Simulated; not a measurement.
Born–Oppenheimer molecular dynamics of CH5B (7 atoms, charge 0, multiplicity 1). It starts from a rough guess of a transition structure, not a stationary point.

Level of theory: UKS PBE-D4/def2-SVP.

```json
{
  "ensemble": "NVE (velocity Verlet)",
  "time step": "0.5 fs",
  "steps asked": "150",
  "starting velocities drawn for": "100 K",
  "seed": "902713"
}
```

First frame:

```xyz
7
Properties=species:S:1:pos:R:3
B -0.187 -0.327 0.675
H 1.313 -0.215 0.813
C -0.321 0.405 -0.555
H 0.822 -0.240 -0.044
H -0.735 -1.197 1.205
H -1.228 0.397 -1.158
H 0.337 1.178 -0.934
```

**Question.** What does the run give?

**Answer.** The run went to its last step.

```
steps done                                               : 150
time covered                                             : 75 fs
mean temperature over the second half                    : 1900 K
spread of the potential energy over the second half      : 49.9 meV per atom
mean potential energy of the second half above the start : -166.6 meV per atom
```

The conserved energy stayed within 1.4 meV per atom of its start (net change 0.34 meV per atom), so the integration is sound. The system heated up, since it started high on the potential surface and ran downhill. A run of 0.075 ps of so small a system gives no equilibrium averages. The orbitals stay closed-shell, which can raise the energy where a bond breaks towards radicals; this wasn't checked here.

**Question.** What happens to the structure?

**Answer.** The step under study would form H2–H4 and break B1–H2, C3–H4. These pairs go: H2–H4 0.99 → 3.16 Å, B1–H2 1.51 → 1.29 Å, C3–H4 1.41 → 0.99 Å. In the last frame they stand as before the step (other bonds may differ from the relaxed reactants and products). Also parted: B1–H4 1.24 → 1.95 Å. It ends as one piece, CH5B. Pairs count as bonded within 1.25 times the sum of covalent radii (0.12 Å more for H–H). This is one draw of velocities; another would differ in detail.

**Question.** How do temperature and energy run in time?

**Answer.** 
```csv
time (fs),T (K),potential energy less start (eV),conserved less start (meV/atom)
0.0,100,0.000,0.00
6.0,1025,-0.599,-0.16
12.0,2554,-1.589,-0.37
18.0,1975,-1.212,-0.10
24.0,2150,-1.325,-0.03
30.0,2302,-1.425,-0.26
36.0,1794,-1.096,-0.14
42.0,1986,-1.224,-0.76
48.0,1450,-0.875,-0.28
54.0,2777,-1.736,-0.80
60.0,1822,-1.114,-0.18
66.0,2525,-1.575,-1.10
72.0,1351,-0.812,-0.54
```

The run took 3.2 min on 1 thread of Arm Neoverse V1 (shared host), peak memory 0.098 GiB.
